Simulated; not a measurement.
Reactions of `N=CN=CF`.

Computed with an electronic-structure code on PBE0-D4/def2-TZVP structures; ΔE is electronic, products minus reactants. CCSD(T)/CBS adds triple-zeta CCSD(T) − MP2 to the extrapolated MP2 energy (def2 sets, frozen cores). This one scheme is used for every species, atoms too. Open shells (•) are unrestricted, without spin–orbit coupling. Spin–orbit coupling would lower the free atoms: a little for C, F. One conformer a species, not always the lowest.

Q: Order these by ΔE at CCSD(T)/CBS, lowest first. (An estimate is asked.)
A. `N=CN=CF` → `C=NC(=N)F`
B. `N=CN=CF` + HCl → `N=CCl` + `N=CF`
C. `N=CN=CF` + `CNC=O` → `CN(C=N)C=O` + `N=CF`
D. `N=CN=CF` → `NC1(F)C=N1`
E. `N=CN=CF` → `FC1=NCN1`
F. `N=CN=CF` + NH₃ → `N=CN=CN` + H–F
G. `N=CN=CF` → 2 C• + F• + 3 H• + 2 N•
H. `N=CN=CF` → `NC1=NC1F`

A: F (-56.8 kJ/mol), C (-22.6 kJ/mol), A (-2.2 kJ/mol), B (+18.9 kJ/mol), E (+46.4 kJ/mol), H (+59.9 kJ/mol), D (+95.6 kJ/mol), G (+3248.4 kJ/mol).

Largest T1 diagnostic: 0.015, for `CN(C=N)C=O`.

Wall-clock times of runs on species here: PBE0-D4/def2-TZVP vibrational analysis (12 runs), 1.2 s to 2.7 min each. They ran on 2 threads of various AMD EPYC, Arm Neoverse and Intel Xeon processors (where recorded). Some shared hosts; development build.
